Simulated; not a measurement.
Ca2Pt: from a trial structure to a relaxed crystal

These are results of DFT PBE, scalar-relativistic, plane waves, PAW, not measurements. Cutoff 420 eV, Γ-centred k mesh, Gaussian smearing, no spin polarisation in the final step.

Ca2Pt was placed on the ThSi2 structure type (I4_1/amd, No. 141), with Pt in place of Th, Ca in place of Si, at a guessed volume.

```yaml
crystal:
  lattice:
    - [-2.18456, 2.18456, 7.59567]
    - [2.18456, -2.18456, 7.59567]
    - [2.18456, 2.18456, -7.59567]
  atoms:
    - { symbol: Ca, position: [0.41650, 0.41650, 0.00000] }
    - { symbol: Ca, position: [0.16650, 0.66650, 0.50000] }
    - { symbol: Ca, position: [0.33350, 0.83350, 0.50000] }
    - { symbol: Ca, position: [0.58350, 0.58350, 0.00000] }
    - { symbol: Pt, position: [0.00000, 0.00000, 0.00000] }
    - { symbol: Pt, position: [0.75000, 0.25000, 0.50000] }
```

Cell and atoms relax at zero pressure; the relaxation can't lower the symmetry of the start.

Energies over the elements count from the elements' standard structures at the same level, with no empirical corrections.

Question: What does it relax into?

Answer: It keeps I4_1/amd (No. 141), but not the shape of the type it started on. Conventional cell: a = 3.556 Å, c = 27.649 Å. Ca is coordinated by 4 Pt at 3.01 Å, 1 Ca at 3.32 Å and 4 Ca at 3.56 Å; around Pt lie 8 Ca at 3.01 Å and 4 Pt at 3.56 Å.

Space group I4_1/amd:1 (No. 141). a = 3.556 Å, b = 3.556 Å, c = 27.649 Å, α = 90.00°, β = 90.00°, γ = 90.00°
```json
{"atom": "Ca", "site": "8e", "symmetry": "2mm.", "x": "0.0000", "y": "0.0000", "z": "0.4400"}
{"atom": "Pt", "site": "4a", "symmetry": "-4m2", "x": "0.0000", "y": "0.0000", "z": "0.0000"}
```

Question: What are its volume, energy, density and gap?

Answer: The volume per atom is 29.14 Å³, the density is 5.23 g/cm³ and the energy over the elements is -0.63 eV/atom. The gap on the 14×14×14 mesh is 0 eV (a metal).

The final run used a 14×14×14 mesh on its 6-atom cell and 0.10 eV smearing. The k mesh leaves about 4 meV/atom of noise in metals. Spin–orbit coupling is left out. A structure relaxed within its symmetry needn't be a true minimum.

Cost: 3 runs of about 29 core-minutes in all, on Intel Xeon Platinum 8259CL (Skylake/Cascade Lake) (shared hosts).